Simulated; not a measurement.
A run for the program: R-wB97M-V/def2-TZVPPD on C2H3N (SMILES CC#N) with ghost functions, monomers drawn apart or pushed together. Files ending in .json are basis or fitting sets from the Basis Set Exchange.

Input:
```yaml
crystal:
  periodic: [false, false, false]
  atoms:
    - {symbol: C, position_ang: [0.60811868, -1.14800669, 4.11837630]}
    - {symbol: C, position_ang: [0.28449462, -0.70628297, 2.77754210]}
    - {symbol: N, position_ang: [0.02917841, -0.35764610, 1.71950877]}
    - {symbol: H, position_ang: [1.49348134, -1.78438648, 4.09660638]}
    - {symbol: H, position_ang: [0.80601124, -0.28583633, 4.75620222]}
    - {symbol: H, position_ang: [-0.22591564, -1.71393100, 4.53483218]}
basis:
  gaussian:
    orbitals: def2-TZVPPD.json
    ghost_atoms:
      - {symbol: B, position_ang: [-0.36909182, 0.18655702, 0.06854439]}
      - {symbol: H, position_ang: [0.49231734, -0.27412389, -0.64166944]}
      - {symbol: H, position_ang: [-1.46553805, -0.26248684, -0.16558581]}
      - {symbol: H, position_ang: [-0.35145446, 1.39341045, 0.11158590]}
hamiltonian:
  xc: {name: wB97M-V}
scf: {lower_state_search: off}
```

Give the final energy of this run.

-132.7531 hartree.
